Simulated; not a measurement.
Input file for the program: R-PBE0/def2-TZVPP on Si2H6 (SMILES [SiH3][SiH3]), a point of a torsion scan.

Input:
```yaml
crystal:
  periodic: [false, false, false]
  atoms:
    - {symbol: Si, position_ang: [-1.14916549, 0.08824889, -0.01012877]}
    - {symbol: Si, position_ang: [1.15162781, -0.05358142, -0.02365636]}
    - {symbol: H, position_ang: [-1.76798719, -0.73173831, -1.05586691]}
    - {symbol: H, position_ang: [-1.62811237, 1.45700954, -0.22450032]}
    - {symbol: H, position_ang: [-1.73196108, -0.35666490, 1.25921075]}
    - {symbol: H, position_ang: [1.73423690, 0.39156657, -1.29307353]}
    - {symbol: H, position_ang: [1.63059758, -1.42234073, 0.19061094]}
    - {symbol: H, position_ang: [1.77039301, 0.76629754, 1.02216864]}
basis:
  gaussian:
    orbitals: def2-TZVPP
hamiltonian:
  xc: {name: PBE0}
scf: {lower_state_search: off}
```

The log:

```
WARN dft: RAYON_NUM_THREADS=2 ignored (pool sized by the plan → 2); use --threads N
Functional definition: PBE0
these checks for a lower state are left out or cut short: stability, starts, cluster_reference, orbital_swaps, neighbouring_geometries, increment
integrals: 0.07 GiB planned
936 factors; their error is unknown
mean field: 0.65 GiB planned
mean field evaluation 1: about -15845.6786 eV, gradient 1.2e1 eV
mean field evaluation 2: about -15846.0960 eV, gradient 5.2e0 eV
mean field evaluation 4: about -15846.1661 eV, gradient 2.5e-1 eV
mean field evaluation 8: about -15846.1982 eV, gradient 1.8e-2 eV
mean field -15846.19821227 eV, -582.3370433618 hartree, gradient 3.7e-6 eV, S^2 0.000000; 0 other end points of the search recorded, 0 dependent functions left out
reference -15846.19824489 eV, -582.3370445608 hartree; 17, 17 occupied and 151, 151 virtual orbitals, 936 factors
Total energy: -15846.19824489 eV, -582.3370445608 hartree
Checks for a lower state left out: stability, starts, cluster_reference, orbital_swaps, neighbouring_geometries, increment
```

The run converged.

Cost: roughly 2.0 core-seconds.
